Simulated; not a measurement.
One start relaxed at several levels (unnamed code in def2-TZVP; correlated levels with the program's default frozen cores; the program runs unrestricted): AlCl, multiplicity 3.

```xyz
2

Al    -0.6100    -0.5598    -0.5960
Cl     0.6100     0.5598     0.5960
```
Charge 0, spin multiplicity 3.

CCSD(T) started from a stationary point reached with PBE0/def2-TZVP. Bonds are judged by distance (1.2 times the sum of covalent radii, 1.32 for bridging hydrogen, 1.5 where pieces are held stiffly; atoms across a flat four-ring of two O, N, S or halogen bridges, and doubly bridged s-block atoms, are not joined).

The multiplicity alone is fixed; the levels may sit in different spatial states.

```json
[
 {"level": "PBE", "first stationary point": "minimum", "lowering from it (kcal/mol)": "0.0", "final structure": "same bonds", "point group": "C∞v", "Al–Cl bonds (Å)": "2.128", "lowest mode (cm⁻¹)": "490", "rough cost (core-s, shared machine)": "20"},
 {"level": "r2SCAN", "first stationary point": "minimum", "lowering from it (kcal/mol)": "0.0", "final structure": "same bonds", "point group": "C∞v", "Al–Cl bonds (Å)": "2.111", "lowest mode (cm⁻¹)": "515", "rough cost (core-s, shared machine)": "30"},
 {"level": "B3LYP (VWN5)", "first stationary point": "minimum", "lowering from it (kcal/mol)": "0.0", "final structure": "same bonds", "point group": "C∞v", "Al–Cl bonds (Å)": "2.127", "lowest mode (cm⁻¹)": "491", "rough cost (core-s, shared machine)": "20"},
 {"level": "PBE0", "first stationary point": "minimum", "lowering from it (kcal/mol)": "0.0", "final structure": "same bonds", "point group": "C∞v", "Al–Cl bonds (Å)": "2.110", "lowest mode (cm⁻¹)": "513", "rough cost (core-s, shared machine)": "20"},
 {"level": "CCSD(T)", "first stationary point": "minimum", "lowering from it (kcal/mol)": "0.0", "final structure": "same bonds", "point group": "C∞v", "Al–Cl bonds (Å)": "2.118", "lowest mode (cm⁻¹)": "516", "rough cost (core-s, shared machine)": "300 (from a pre-relaxed start)"}
]
```

PBE: At this level the state lies 66.1 kcal/mol above the end found at multiplicity 1.
PBE, r2SCAN, B3LYP (VWN5), PBE0: At the end point <S²> = 2.00.
r2SCAN: At this level the state lies 60.2 kcal/mol above the end found at multiplicity 1.
B3LYP (VWN5): At this level the state lies 70.1 kcal/mol above the end found at multiplicity 1.
PBE0: At this level the state lies 64.5 kcal/mol above the end found at multiplicity 1.
CCSD(T): At this level the state lies 68.3 kcal/mol above the end found at multiplicity 1.
CCSD(T): At the end point <S²> of the reference = 2.00.
